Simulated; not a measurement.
A run for the program: R-CCSD(T)/aug-cc-pVDZ on CH4O (SMILES CO) with ghost functions.

Input:
```yaml
crystal:
  periodic: [false, false, false]
  atoms:
    - {symbol: C, position_ang: [0.30473498, -0.59284309, -0.15162985]}
    - {symbol: O, position_ang: [-0.63316476, 0.23900523, 0.53496838]}
    - {symbol: H, position_ang: [0.06471387, -1.65301963, -0.03585370]}
    - {symbol: H, position_ang: [1.27615295, -0.40581940, 0.30099330]}
    - {symbol: H, position_ang: [0.35465152, -0.34186060, -1.21450076]}
    - {symbol: H, position_ang: [-1.51248885, 0.08859780, 0.17305692]}
basis:
  gaussian:
    orbitals: aug-cc-pVDZ
    ghost_atoms:
      - {symbol: C, position_ang: [0.49150523, 0.49284819, 3.92032735]}
      - {symbol: O, position_ang: [-0.19882038, -0.53588589, 3.23757606]}
      - {symbol: H, position_ang: [1.40132999, 0.80595215, 3.39279993]}
      - {symbol: H, position_ang: [0.78278019, 0.10209092, 4.89568947]}
      - {symbol: H, position_ang: [-0.13485008, 1.37902381, 4.08010785]}
      - {symbol: H, position_ang: [-0.44901374, -0.20689050, 2.35926656]}
magnetization: {spin_polarized: false}
correlation: {method: ccsd_t, electrons: outside_noble_gas}
scf: {lower_state_search: off}
```

It printed:

```
WARN dft: RAYON_NUM_THREADS=2 ignored (pool sized by the plan → 2); use --threads N
Functional definition: HF
these checks for a lower state are left out or cut short: stability, starts, cluster_reference, orbital_swaps, neighbouring_geometries, increment
integrals: 0.47 GiB planned
1379 factors; integrals over basis functions are off by at most 9.2e-4 eV
mean field: 0.40 GiB planned
mean field evaluation 1: about -3129.0711 eV, gradient 3.0e1 eV
mean field evaluation 2: about -3129.0712 eV, gradient 3.0e1 eV
mean field evaluation 4: about -3130.9680 eV, gradient 2.7e0 eV
mean field evaluation 8: about -3130.9892 eV, gradient 1.0e-4 eV
mean field -3130.98921518 eV, -115.0617313970 hartree, gradient 1.1e-6 eV, S^2 0.000000; 0 other end points of the search recorded, 0 dependent functions left out
2 core orbitals not correlated
reference -3130.98921518 eV, -115.0617313970 hartree; 7, 7 occupied and 155, 155 virtual orbitals, 1379 factors
second order -9.82809491 eV of doubles, -0.00000000 eV of singles
coupled cluster: 1.44 GiB planned
cycle   1  -10.15652221 eV  change   -3.3e-1 eV  update   6.8e-2
cycle   2  -10.40058813 eV  change   -2.4e-1 eV  update   1.9e-2
cycle   3  -10.46255513 eV  change   -6.2e-2 eV  update   9.2e-3
cycle   4  -10.46051905 eV  change    2.0e-3 eV  update   1.9e-3
cycle   5  -10.46045111 eV  change    6.8e-5 eV  update   7.3e-4
cycle   6  -10.46072080 eV  change   -2.7e-4 eV  update   2.3e-4
cycle   7  -10.46065397 eV  change    6.7e-5 eV  update   8.3e-5
cycle   8  -10.46062461 eV  change    2.9e-5 eV  update   2.9e-5
cycle   9  -10.46062622 eV  change   -1.6e-6 eV  update   1.1e-5
perturbative correction -0.28851539 eV, -0.0106027450 hartree
Total energy: -3141.73835678 eV, -115.4567550650 hartree
Checks for a lower state left out: stability, starts, cluster_reference, orbital_swaps, neighbouring_geometries, increment
```

The run converged.

Cost: very roughly 30 core-seconds.
